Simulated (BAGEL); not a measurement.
# NEVPT2(11,9)/def2-TZVPPD (density fitting with cc-pvqz-jkfit) run of N2H (dinitrogen monohydride)

What is the vertical doublet–quartet gap of N2H (dinitrogen monohydride) at NEVPT2(11,9)/def2-TZVPPD (density fitting with cc-pvqz-jkfit)? 

Program for the calculation: BAGEL 1.2.2.

3 further runs of the same task are left out: 3 that didn't finish.

## 1. The system as given

The species is N2H (3 atoms), meant as a doublet with charge 0. SMILES: `[N]=N`. The coordinates come from a PBE0-D4/def2-TZVP relaxation.

Bond lengths: N1–N2 1.165 Å, N2–H3 1.057 Å. Angles: N1–N2–H3 117.5°.

## 2. The energy at NEVPT2(11,9)/def2-TZVPPD (density fitting with cc-pvqz-jkfit)

Input file input.json:

```json
{ "bagel": [

{
  "title": "molecule",
  "basis": "def2-tzvppd.json",
  "df_basis": "cc-pvqz-jkfit",
  "angstrom": true,
  "geometry": [
    { "atom": "N", "xyz": [       0.710530,      -0.606720,       0.326180 ] },
    { "atom": "N", "xyz": [      -0.268660,      -0.217710,      -0.170100 ] },
    { "atom": "H", "xyz": [      -0.441870,       0.824430,      -0.156080 ] }
  ]
},

{ "title": "hf", "charge": 1 },

{ "title": "casscf", "nstate": 1, "nact": 9, "nclosed": 2, "nspin": 1, "maxiter": 200, "natocc": true },

{ "title": "nevpt2", "nstate": 1, "nact": 9, "nclosed": 2, "nspin": 1, "maxiter": 200, "natocc": true, "ncore": 2 },

{ "title": "print", "file": "orbitals.molden", "orbitals": true }

]}
```

The basis set def2-TZVPPD is read from a file made from the Basis Set Exchange's data (not shown).

Launch:

```sh
$ BAGEL_NUM_THREADS=1 BAGEL input.json > input.out
```

The program printed:

```text
* using 1 threads per process

  ===============================================================
  ===============================================================

  *** Geometry ***

  { "atom" : "N", "xyz" : [      1.342707,     -1.146535,      0.616391 ] },
  { "atom" : "N", "xyz" : [     -0.507694,     -0.411412,     -0.321442 ] },
  { "atom" : "H", "xyz" : [     -0.835013,      1.557947,     -0.294948 ] },

  Number of auxiliary basis functions:      263

  Since a DF basis is specified, we compute 2- and 3-index integrals:
    o Being stored without compression. Storage requirement is 0.017 GB

  Number of basis functions:       91
  Number of electrons      :       15

    * METHOD: MOLECULE                             0.07

  *** RHF ***

  === Nuclear Repulsion ===
    27.7196870100

      * DIIS with orbital gradients will be used.

[... 6 lines left out ...]
    * SCF iteration converged.
[... 1 line left out ...]
    * Permanent dipole moment:
[... 22 lines left out ...]
    * Second-order optimization converged. *
[... 9 lines left out ...]
     19  0      -109.59346815     3.96e-10      0.00
    ** throwing out 1 trial vectors **
     20  0      -109.59346815     1.46e-10      0.00
    ** throwing out 1 trial vectors **
     21  0 *    -109.59346815     5.01e-11      0.00

     * ci vector, state   0, <S^2> = 0.7500
       22222a...     0.9624644911
       2222.a2..     0.1416106603
       222ab2a..     0.0677297383
       222.2a.2.     0.0611918706
       222a2b.a.    -0.0549134456

    * METHOD: CASSCF                               5.12

    * freezing 2 orbitals

  === DF-NEVPT2 calculation ===

    * 3-index integral transformation done
    * assembly done

      NEVPT2 correlation energy:   -0.2333657580      0.13

          (+0)      0.0000000000
          (+0)'     0.0000000000
          (+1)      0.0000000000
          (+1)'     0.0000000000
          (+2)      0.0000000000
          (-1)      0.0000000000
          (-1)'    -0.0995910332
          (-2)     -0.1337747249

      NEVPT2 total energy:       -109.8268339047

    * METHOD: NEVPT2                              22.44

    * METHOD: PRINT                                0.02

  ===============================================================
```

It took 28 s on 1 thread of Arm Neoverse V1, shared host; peak memory 1.4 GiB.

## 3. The quartet at the same level

Input file job.json:

```json
{ "bagel": [

{
  "title": "molecule",
  "basis": "def2-tzvppd.json",
  "df_basis": "cc-pvqz-jkfit",
  "angstrom": "true",
  "geometry": [
    { "atom": "N", "xyz": [       0.710530,      -0.606720,       0.326180 ] },
    { "atom": "N", "xyz": [      -0.268660,      -0.217710,      -0.170100 ] },
    { "atom": "H", "xyz": [      -0.441870,       0.824430,      -0.156080 ] }
  ]
},

{
  "title": "hf",
  "charge": 1
},

{
  "title": "casscf",
  "nstate": 1,
  "nact": 9,
  "nclosed": 2,
  "nspin": 3,
  "maxiter": 200,
  "natocc": "true"
},

{
  "title": "nevpt2",
  "nstate": 1,
  "nact": 9,
  "nclosed": 2,
  "nspin": 3,
  "maxiter": 200,
  "natocc": "true",
  "ncore": 2
},

{
  "title": "print",
  "file": "orbitals.molden",
  "orbitals": "true"
}

]}
```

The basis set def2-TZVPPD is read from a file made from the Basis Set Exchange's data (not shown).

Launch:

```sh
$ BAGEL_NUM_THREADS=1 BAGEL job.json > job.out
```

The program printed:

```text
* using 1 threads per process

  ===============================================================
  ===============================================================

  *** Geometry ***

  { "atom" : "N", "xyz" : [      1.342707,     -1.146535,      0.616391 ] },
  { "atom" : "N", "xyz" : [     -0.507694,     -0.411412,     -0.321442 ] },
  { "atom" : "H", "xyz" : [     -0.835013,      1.557947,     -0.294948 ] },

  Number of auxiliary basis functions:      263

  Since a DF basis is specified, we compute 2- and 3-index integrals:
    o Being stored without compression. Storage requirement is 0.017 GB

  Number of basis functions:       91
  Number of electrons      :       15

    * METHOD: MOLECULE                             0.07

  *** RHF ***

  === Nuclear Repulsion ===
    27.7196870100

      * DIIS with orbital gradients will be used.

[... 6 lines left out ...]
    * SCF iteration converged.
[... 1 line left out ...]
    * Permanent dipole moment:
[... 22 lines left out ...]
    * Second-order optimization converged. *
[... 1 line left out ...]
     guess   0:   closed 1111.....            open ....111..

  === FCI iteration ===

      0  0      -109.28572462     5.40e-03      0.00
      1  0      -109.34320677     1.47e-03      0.00
      2  0      -109.34698885     4.05e-04      0.00
[... 16 lines of this table left out ...]
     19  0 *    -109.34733653     7.33e-11      0.00

     * ci vector, state   0, <S^2> = 3.7500
       2222aaa..    -0.9830593925
       222.aaa2.    -0.0750106772
       222abaaa.    -0.0513102968
       22.2aaa.2    -0.0512632152

    * METHOD: CASSCF                               4.33

    * freezing 2 orbitals

  === DF-NEVPT2 calculation ===

    * 3-index integral transformation done
    * assembly done

      NEVPT2 correlation energy:   -0.2396811743      0.15

          (+0)      0.0000000000
          (+0)'     0.0000000000
          (+1)      0.0000000000
          (+1)'     0.0000000000
          (+2)      0.0000000000
          (-1)      0.0000000000
          (-1)'    -0.1061102042
          (-2)     -0.1335709701

      NEVPT2 total energy:       -109.5870177087

    * METHOD: NEVPT2                              24.11

    * METHOD: PRINT                                0.02

  ===============================================================
```

It took 29 s on 1 thread of Arm Neoverse V1, shared host; peak memory 1.2 GiB.

## 4. Summary of results

At NEVPT2(11,9)/def2-TZVPPD (density fitting with cc-pvqz-jkfit), 2 core orbitals frozen:

| quantity | value |
| --- | --- |
| doublet: total energy | -109.82683 Eh |
| quartet: total energy | -109.58702 Eh |
| vertical energy of the quartet above the doublet | 6.526 eV |

What this shows: At this shape the quartet lies 6.53 eV (150 kcal/mol) above the doublet.
